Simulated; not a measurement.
The input, for the program:

```yaml
crystal:
  periodic: [false, false, false]
  atoms:
    - {symbol: W, position_ang: [0.000000, 0.000000, 0.000000]}
    - {symbol: H, position_ang: [0.000000, 0.000000, 3.300000]}
basis:
  gaussian: {orbitals: def2-TZVPP}
total_charge: 1
magnetization: {spin_polarized: true, initial_magnetization: 6}
hamiltonian: {xc: {name: PBE0}}
output: {orbitals: {seedname: orbitals}}
```

```sh
$ dft run in.yaml --threads 1 --pin off --events-out ev --progress --plain --max-ram 4096MiB --backend cpu
```

Output:

```
459 factors; their error is unknown
mean field evaluation 1: about -1818.7583 eV, gradient 2.8e1 eV
mean field evaluation 2: about -1817.0081 eV, gradient 4.0e1 eV
mean field evaluation 4: about -1826.8827 eV, gradient 2.7e0 eV
mean field evaluation 8: about -1826.9391 eV, gradient 8.4e-3 eV
mean field evaluation 16: about -1826.9700 eV, gradient 7.1e-1 eV
mean field evaluation 32: about -1827.0754 eV, gradient 2.1e-5 eV
mean field -1827.07540859 eV, -67.1437828294 hartree, gradient 3.4e-6 eV, S^2 12.001362; 3 other end points of the search recorded, 0 dependent functions left out
reference -1827.07544256 eV, -67.1437840777 hartree; 10, 4 occupied and 60, 66 virtual orbitals, 459 factors
Total energy: -1827.07544256 eV, -67.1437840777 hartree
```

Ran on 1 thread of AMD EPYC 7R13, shared host: 4.9 s wall, 0.2 GiB peak host memory.
